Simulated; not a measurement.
Spin states of AlCl, started from a rough parent molecule geometry. Each multiplicity (1, 3) was relaxed separately from this start (or a copy with other small noise):

```xyz
2

Al    -0.6331    -0.5488    -0.5826
Cl     0.6331     0.5488     0.5826
```

Charge 0. Energies are electronic, without zero-point terms. Runs at multiplicity 5 are not shown (unconverged, doubtful or too high), so this orders the listed states alone. The multiplicity alone is fixed; the spatial state is the one that the search reached.

Question: What spin state does r2SCANh/def2-TZVP (unrestricted) prefer here?

Answer: Singlet < triplet. The singlet lies lowest; the triplet follows 60.3 kcal/mol above it.

```csv
state,ΔE (kcal/mol),<S²>,point group,bonding,Hessian
singlet,0.0,0.00,C∞v,same bonds,minimum
triplet,60.3,2.00,C∞v,same bonds,minimum
```

- singlet: Distances (Å): Al1–Cl2 2.142.
- triplet: Distances (Å): Al1–Cl2 2.108.
